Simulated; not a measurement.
C4H5FO can be A, `COC1=C(F)C1`, or B, `COC1(F)C=C1`.

Isolated molecules relaxed with PBE0-D4/def2-TZVP; ΔE leaves out vibrations. CCSD(T)/CBS adds triple-zeta CCSD(T) − MP2 to the extrapolated MP2 energy (def2 sets, frozen cores). Functionals use def2-TZVPP. B3LYP here is the variant with VWN-RPA as its local correlation; programs differ in this. One conformer a species, not always the lowest.

Question: Which isomer does CCSD(T)/CBS put lower? Give the gap. (Estimate.)

Answer: Computed: B, by 79.9 kJ/mol.

Question: Give E(B) − E(A) in kJ/mol with CCSD(T)/def2-TZVPP, B3LYP-D4, MP2/def2-TZVPP, r2SCAN-D4, ωB97M-V, CCSD/def2-TZVPP, B3LYP. (An estimate is asked.)

Answer: Computed: CCSD(T)/def2-TZVPP -74.9, B3LYP-D4 -69.6, MP2/def2-TZVPP -74.6, r2SCAN-D4 -72.6, ωB97M-V -79.9, CCSD/def2-TZVPP -77.3, B3LYP -68.0. None reverses the order clearly.

Largest T1 diagnostic: 0.012.

From PBE to PBE0 (25 % exact exchange), in def2-TZVPP and without D4, E(B) − E(A) moves by −8.4 kJ/mol. In def2-TZVPP, CCSD(T) changes the Hartree–Fock value by +11.3 kJ/mol (the triples alone add +2.4 kJ/mol) and MP2 changes it by +11.6 kJ/mol.

Wall times of runs on species here (11 atoms): PBE0-D4/def2-TZVPP single point (2 runs), 2.5 to 2.6 s each; CCSD(T)/def2-TZVPP single point (2 runs), 3.2 to 3.7 min each. They ran on 4 threads of Arm Neoverse V1 or Arm Neoverse V2. The hosts were shared with other jobs. The program was a development build.
